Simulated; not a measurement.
Geometry (Å), basis cc-pVDZ:
```xyz
3

N      0.00456     0.00186     0.14179
H     -0.02756     0.79955    -0.50646
H     -0.00436    -0.81259    -0.48603
```

Output of a run of the program:

```
Functional definition: HF
integrals: 0.00 GiB planned
418 factors; integrals over basis functions are off by at most 1.7e-7 eV
mean field: 0.05 GiB planned
mean field evaluation 1: about -1511.4373 eV, gradient 1.1e1 eV
mean field evaluation 2: about -1511.4370 eV, gradient 1.1e1 eV
mean field evaluation 4: about -1512.0463 eV, gradient 1.1e0 eV
mean field evaluation 8: about -1512.0548 eV, gradient 5.3e-3 eV
mean field -1512.05477188 eV, -55.5669879590 hartree, gradient 1.5e-6 eV, S^2 0.757939; 0 other end points of the search recorded, 0 dependent functions left out
mean field evaluation 16: about -1511.9382 eV, gradient 2.9e-1 eV
1 core orbitals not correlated
reference -1511.93815422 eV, -55.5627023390 hartree; 4, 3 occupied and 19, 20 virtual orbitals, 418 factors
configuration interaction: 1.65 GiB planned
state -1516.57944414 eV, -55.7332665978 hartree
Total energy: -1516.57944414 eV, -55.7332665978 hartree
```

Question: Write an input that produces this run.

Answer: Several could match; the one computed here: 
Input:
```yaml
crystal:
  periodic: [false, false, false]
  atoms:
    - {symbol: N, position_ang: [0.00456047, 0.00186225, 0.14178543]}
    - {symbol: H, position_ang: [-0.02755881, 0.79955398, -0.50646319]}
    - {symbol: H, position_ang: [-0.00436445, -0.81258975, -0.48603483]}
basis:
  gaussian:
    orbitals: cc-pVDZ
magnetization: {spin_polarized: true, initial_magnetization: 1}
correlation: {method: fci, electrons: outside_noble_gas}
```
